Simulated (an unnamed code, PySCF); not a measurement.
Dimer: H2O (SMILES O) (first 3 atoms) with C2H4 (SMILES C=C); geometry from B3LYP-D3(BJ)/def2-TZVP, rigid monomers moved along the line of their centres of mass till H3···C5 is 4.41 Å.
(charge 0, multiplicity 1):
```xyz
9

O      0.13675     0.07344    -0.50662
H     -0.67680     0.52213    -0.75764
H      0.11648     0.04018     0.45891
C     -0.36930    -0.64272     4.79231
C      0.25903     0.52467     4.84251
H     -1.44879    -0.71156     4.85412
H      0.17049    -1.57652     4.69125
H      1.33865     0.59388     4.78469
H     -0.28109     1.45799     4.94730
```

Counterpoise-corrected where a basis set is named; no monomer relaxation. Rows marked so take none.

Correlated levels freeze the cores. Rows in 6-31G* carry no dispersion term and start afresh at each structure (6-31G* with six Cartesian d functions).

Codes used: unnamed code; PySCF for 6-31G* rows.

Q: Give the interaction energy at the level HF/aug-cc-pVDZ.

A: -19 meV
